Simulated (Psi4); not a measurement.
# C2H3F3 (1,1,1-trifluoroethane) at B2PLYP/cc-pVDZ (density fitting for correlation)

Aim: the energy change on altering one bond length of C2H3F3 (1,1,1-trifluoroethane) at B2PLYP/cc-pVDZ (density fitting for correlation), from 2 runs. 

The calculation is run with Psi4 1.11.

2 further runs of the same task are left out: 2 set aside as unsound or not needed.

## 1. The structure to begin with

C2H3F3 has 8 atoms, charge 0, and is taken as a singlet. SMILES: `CC(F)(F)F`. Geometry: relaxed at PBE0-D4/def2-TZVP.

Bond lengths: C1–C2 1.497 Å, C2–F3 1.341 Å, C2–F4 1.341 Å, C2–F5 1.341 Å, C1–H6 1.089 Å, C1–H7 1.089 Å, C1–H8 1.089 Å. Some angles: C1–C2–F3 111.8°, C1–C2–F4 111.8°, C1–C2–F5 111.8°, F3–C2–F4 107.1°, F3–C2–F5 107.1°, F4–C2–F5 107.1°, C2–C1–H6 109.3°, C2–C1–H7 109.3°, C2–C1–H8 109.3°, H6–C1–H7 109.7°.

## 2. A single-point energy at B2PLYP/cc-pVDZ (density fitting for correlation)

Contents of c2h3f3.json:

```json
{
 "schema_name": "qcschema_input",
 "schema_version": 1,
 "molecule": {
  "schema_name": "qcschema_molecule",
  "schema_version": 2,
  "symbols": ["C", "C", "F", "F", "F", "H", "H", "H"],
  "geometry": [-1.16293746, -0.26739625, 0.89100587, 1.05371129, 0.2076809, -0.80067696, 3.19892838, -0.72187538, 0.17744528, 0.74681976, -0.86587251, -3.07590721, 1.42523144, 2.68397801, -1.19033849, -0.83450306, 0.63457003, 2.71156802, -1.39461788, -2.29526135, 1.15500061, -2.85839974, 0.5160842, 0.02645617],
  "molecular_charge": 0,
  "molecular_multiplicity": 1,
  "fix_symmetry": "c1",
  "fix_com": true,
  "fix_orientation": true
 },
 "driver": "energy",
 "model": {
  "method": "b2plyp",
  "basis": "cc-pVDZ"
 },
 "keywords": {
  "reference": "rks",
  "puream": true,
  "e_convergence": 1e-09,
  "d_convergence": 1e-08,
  "scf_type": "pk",
  "dft_radial_points": 99,
  "dft_spherical_points": 590,
  "num_frozen_docc": 5
 }
}
```

Run with:

```console
psi4 --qcschema c2h3f3.json -n 1 --memory 1600MB
```

stdout:

```text
[...]
  Running in c1 symmetry.
[...]
  Nuclear repulsion =  202.116393240640150
[...]
  Multiplicity = 1
[...]
  Nalpha       = 21
  Nbeta        = 21
[...]
    Number of basis functions: 85
[...]
   @RKS iter   1:  -376.86835898701867   -3.32659e-01   6.87798e-03 DIIS/ADIIS
[...]
   @RKS iter  10:  -377.00932154380860   -1.53477e-12   9.51023e-09 DIIS
[...]
    Orbital Energies [Eh]
    ---------------------
    Doubly Occupied:
       1A    -25.394457     2A    -25.394427     3A    -25.394403
       4A    -10.875398     5A    -10.652071     6A     -1.482962
       7A     -1.388781     8A     -1.388729     9A     -0.907582
      10A     -0.773208    11A     -0.681873    12A     -0.681858
      13A     -0.639545    14A     -0.560488    15A     -0.560484
      16A     -0.524926    17A     -0.524907    18A     -0.495588
      19A     -0.484743    20A     -0.484726    21A     -0.455711
[...]
  @RKS Final Energy:  -377.00932154380860
   => Energetics <=
    Nuclear Repulsion Energy =            202.1163932406401500
    One-Electron Energy =                -923.8193103692877912
    Two-Electron Energy =                 365.4803218092625343
    DFT Exchange-Correlation Energy =     -20.7867262244234610
    Empirical Dispersion Energy =           0.0000000000000000
    VV10 Nonlocal Energy =                  0.0000000000000000
    Total Energy =                       -377.0093215438085963
[...]
 Multipole Moments:
 ------------------------------------------------------------------------------------
     Multipole            Electronic (a.u.)      Nuclear  (a.u.)        Total (a.u.)
 ------------------------------------------------------------------------------------
 L = 1.  Multiply by 2.5417464519 to convert [e a0] to [Debye]
 Dipole X            :        -43.3054643           42.5959385           -0.7095258
 Dipole Y            :         -8.5149663            8.3631719           -0.1517945
 Dipole Z            :         32.9058435          -32.3642055            0.5416380
 Magnitude           :                                                    0.9054502
[...]
```

The result, in JSON:

```text
{
 "driver": "energy",
 "model": {
  "method": "b2plyp",
  "basis": "cc-pVDZ"
 },
 "success": true,
 "return_result": -377.2775146731883,
 "properties": {
  "calcinfo_nbasis": 85,
  "calcinfo_nmo": 85,
  "calcinfo_nalpha": 21,
  "calcinfo_nbeta": 21,
  "calcinfo_natom": 8,
  "nuclear_repulsion_energy": 202.11639324064015,
  "return_energy": -377.2775146731883,
  "scf_one_electron_energy": -923.8193103692878,
  "scf_two_electron_energy": 365.48032180926253,
  "scf_xc_energy": -20.78672622442346,
  "scf_dipole_moment": [-0.7095257622194069, -0.15179448922211058, 0.5416380159165897],
  "scf_total_energy": -377.0093215438086,
  "scf_iterations": 10
 }
}
```

It took 11 s on 1 thread of Intel Xeon 6975P-C (Granite Rapids), shared host; peak memory 0.82 GiB.

## 3. The distorted shape, same level

Contents of c2h3f3.inp:

```
memory 1600 mb

molecule {
  0 1
  C     -1.201938    -0.267208     0.919129
  C      0.557600     0.109900    -0.423700
  F      1.692800    -0.382000     0.093900
  F      0.395200    -0.458200    -1.627700
  F      0.754200     1.420300    -0.629900
  H     -1.028138     0.210092     1.882529
  H     -1.324538    -1.340308     1.058829
  H     -2.099138     0.147392     0.461629
  symmetry c1
}

set {
  basis cc-pVDZ
  puream true
  e_convergence 1e-09
  d_convergence 1e-08
  scf_type pk
  dft_radial_points 99
  dft_spherical_points 590
  num_frozen_docc 5
}

energy("b2plyp")
```

Run with:

```console
psi4 -n 1 c2h3f3.inp c2h3f3.out
```

c2h3f3.out:

```text
[...]
  Running in c1 symmetry.
[...]
  Nuclear repulsion =  185.865489076026563
[...]
  Multiplicity = 1
[...]
  Nalpha       = 21
  Nbeta        = 21
[...]
    Number of basis functions: 85
[...]
   @RKS iter   1:  -376.65717898741855   -6.89603e-01   8.11623e-03 DIIS/ADIIS
[...]
   @RKS iter  11:  -376.89734859163389   -1.19371e-12   3.96892e-09 DIIS
[...]
    Orbital Energies [Eh]
    ---------------------
    Doubly Occupied:
       1A    -25.403674     2A    -25.403643     3A    -25.403618
       4A    -10.897286     5A    -10.690298     6A     -1.484137
       7A     -1.391955     8A     -1.391901     9A     -0.818478
      10A     -0.791345    11A     -0.678251    12A     -0.678236
      13A     -0.639153    14A     -0.558580    15A     -0.558573
      16A     -0.519501    17A     -0.519479    18A     -0.500275
      19A     -0.494457    20A     -0.494439    21A     -0.352249
[...]
  @RKS Final Energy:  -376.89734859163389
   => Energetics <=
    Nuclear Repulsion Energy =            185.8654890760265630
    One-Electron Energy =                -891.3141227018060135
    Two-Electron Energy =                 349.2411528719276816
    DFT Exchange-Correlation Energy =     -20.6898678377821668
    Empirical Dispersion Energy =           0.0000000000000000
    VV10 Nonlocal Energy =                  0.0000000000000000
    Total Energy =                       -376.8973485916338859
[...]
 Multipole Moments:
 ------------------------------------------------------------------------------------
     Multipole            Electronic (a.u.)      Nuclear  (a.u.)        Total (a.u.)
 ------------------------------------------------------------------------------------
 L = 1.  Multiply by 2.5417464519 to convert [e a0] to [Debye]
 Dipole X            :          6.0947072           -6.8458626           -0.7511554
 Dipole Y            :          1.3061767           -1.4668963           -0.1607197
 Dipole Z            :         -4.6512556            5.2246644            0.5734088
 Magnitude           :                                                    0.9585733
[...]
```

Wall time 11 s (1 thread of Intel Xeon 6975P-C (Granite Rapids), shared host); peak memory 0.79 GiB.

## 4. Outcome

At B2PLYP/cc-pVDZ (density fitting for correlation), 5 core orbitals frozen:

| quantity | value |
| --- | --- |
| first shape: total energy | -377.27751 Eh |
| first shape: HOMO energy (SCF part's orbitals) | -12.40 eV |
| first shape: LUMO energy (SCF part's orbitals) | 3.14 eV |
| first shape: HOMO–LUMO gap (SCF part's orbitals) | 15.54 eV |
| distorted shape: total energy | -377.17445 Eh |
| distorted shape: HOMO energy (SCF part's orbitals) | -9.59 eV |
| distorted shape: LUMO energy (SCF part's orbitals) | 0.20 eV |
| distorted shape: HOMO–LUMO gap (SCF part's orbitals) | 9.78 eV |
| energy change with the C1–C2 bond stretched from 1.497 to 2.245 Å | 2.805 eV |

**Reading.** With the C1–C2 bond stretched from 1.497 to 2.245 Å the energy rises by 2.80 eV (65 kcal/mol). The first shape isn't relaxed at this level, so the change isn't measured from a minimum.
